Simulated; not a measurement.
Species: C₂H₆BO₂, net charge 0, doublet state. It need not be the lowest isomer of its formula. 
Structure (B3LYP-D3(BJ)/def2-TZVP minimum search):
```xyz
11

B      0.0426     0.7522    -0.0293
O      1.3972     0.5489    -0.0550
C      1.9805    -0.6739    -0.0233
O     -0.7962    -0.3071     0.0311
C     -2.2088    -0.1535     0.0601
H     -0.3453     1.8789    -0.0622
H      3.0569    -0.6751    -0.0498
H      1.3656    -1.5586     0.0250
H     -2.6378    -0.6714    -0.7984
H     -2.5942    -0.6047     0.9750
H     -2.4961     0.8995     0.0275
```
Charge 0, spin multiplicity 2.


Quantity: enthalpy of formation at 298 K (from the atomisation energy, B3LYP-D3(BJ)/def2-TZVP harmonic zero-point and thermal terms from the program, and the atoms' enthalpies of formation in the G2/97 table, which holds older values for B and Si; no spin-orbit terms, and no core term in the frozen-core levels), in eV. Correlated levels leave the core frozen unless marked. Open shells are spin-unrestricted. No spin-orbit coupling. Non-relativistic. The coupled-cluster limit lacks core correlation, which all-electron functionals hold. Basis-set limits of correlation are two-point, X^-3; Hartree-Fock from the larger set. [CCSD(T)-MP2]/basis is that difference in the basis named.

| level | program | enthalpy of formation at 298 K (eV) | minus last row |
|---|---|---|---|
| BLYP/def2-TZVPD | unnamed code | -3.83 | 0.13 |
| r2SCAN/def2-TZVPD | unnamed code | -4.34 | -0.38 |
| PBE0-D4/def2-TZVP | unnamed code + dftd4 | -4.21 | -0.25 |
| wB97M-V/def2-TZVPD | unnamed code | -4.14 | -0.18 |
| B2GP-PLYP/def2-TZVPD | unnamed code | -3.48 | 0.48 |
| SCS-MP2/STO-3G | unnamed code | -3.15 | 0.81 |
| RI-MP2/CBS(cc-pVTZ,cc-pVQZ)+[CCSD(T)-MP2]/cc-pVTZ | unnamed code | -3.96 | 0.00 |
